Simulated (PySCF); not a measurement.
# TDDFT excited states: C3H3ClF2

1,1-difluoro-2-chlorocyclopropane, C3H3ClF2.
SMILES: `FC1(F)C[C@H]1Cl`

Theory: TDDFT PBE0/def2-SVPD, vertical, gas phase, core orbitals frozen in the response in PySCF 2.14.0, density-fitted response routines. Geometry: PBE0-D3(BJ)/def2-SVP; no solvent, vibrations or thermal averaging.

```tsv
state	E (eV)	ν̃ (cm⁻¹)	f	main configurations (H = HOMO, L = LUMO)
S1	6.75	54420	0.0024	H→L (98%)
S2	7.19	58020	0.0084	H-1→L (97%)
S3	7.78	62710	0.016	H→L+1 (94%)
S4	8.23	66340	0.0099	H-1→L+1 (80%), H-2→L (14%)
S5	8.28	66790	0.017	H-2→L (64%), H→L+2 (18%), H-1→L+1 (10%)
S6	8.40	67730	0.016	H→L+2 (75%), H-2→L (16%)
S7	8.69	70100	0.020	H→L+3 (63%), H→L+4 (20%), H-1→L+2 (12%)
S8	8.82	71110	0.026	H-1→L+2 (31%), H→L+3 (30%), H→L+4 (30%)
S9	8.89	71680	0.082	H-1→L+2 (48%), H→L+4 (44%)
S10	9.14	73680	0.022	H-1→L+4 (43%), H-1→L+3 (35%), H-2→L+1 (17%)
```

Triplets (Tamm–Dancoff): T1 6.09 eV, H→L (91%); T2 6.56 eV, H-1→L (88%); T3 7.49 eV, H→L+1 (43%), H-2→L (40%); T4 7.74 eV, H→L+1 (50%), H-2→L (41%).

The lowest singlet comes at 184 nm (651 kJ/mol) in the vacuum ultraviolet; it is very weak; its leading configuration is HOMO→LUMO (98%). The most intense listed level is S9 at 8.89 eV (140 nm, f = 0.082), 2.14 eV above S1. Löwdin shares by element: HOMO chlorine 42%, carbon 32% or more, fluorine 8% or more (atoms not listed hold the other 18%); LUMO chlorine 48%, carbon 36% (atoms not listed hold the other 16%). Orbital energies (eV): HOMO-3 -11.18, HOMO-2 -9.85, HOMO-1 -8.78, HOMO -8.33, LUMO 0.06, LUMO+1 0.68, LUMO+2 1.20. Weighted by f, the mean energy of these states is 8.61 eV. The listed states span 2.39 eV, and the widest gap between neighbours is 0.58 eV (S2 to S3). The vertical ionisation energy (ΔSCF) is 10.56 eV, 1.42 eV above S10. The window holds the lowest 10 singlets.

Timing: the TDDFT PBE0/def2-SVPD run behind this (9 atoms in its input) took 1.8 min of wall time on one thread (processor not recorded).
